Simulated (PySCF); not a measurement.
Input for PySCF: R-B3LYP/6-31G* on LiCl, 2S+1 = 1, a spin state set in the input, which need not be the lowest, a point of a bond scan (R = 2.208 Å).

```python
from pyscf import gto, scf, dft, mp
from pyscf.data.elements import chemcore

mol = gto.M(
    atom='''
    Li    0.00000000    0.00000000    0.00000000
    Cl    0.00000000    0.00000000    2.20779900
    ''',
    basis='6-31g*',
    cart=True,
    charge=0, spin=0, verbose=3, max_memory=1800)
mf = dft.RKS(mol, xc='b3lyp')
mf.conv_tol = 1e-8
mf.max_cycle = 100
mf.kernel()
if not mf.converged:
    mf = mf.newton().run(mf.mo_coeff, mf.mo_occ)
```

### Question
Give the final energy of this run.

### Answer
-467.7932 hartree.
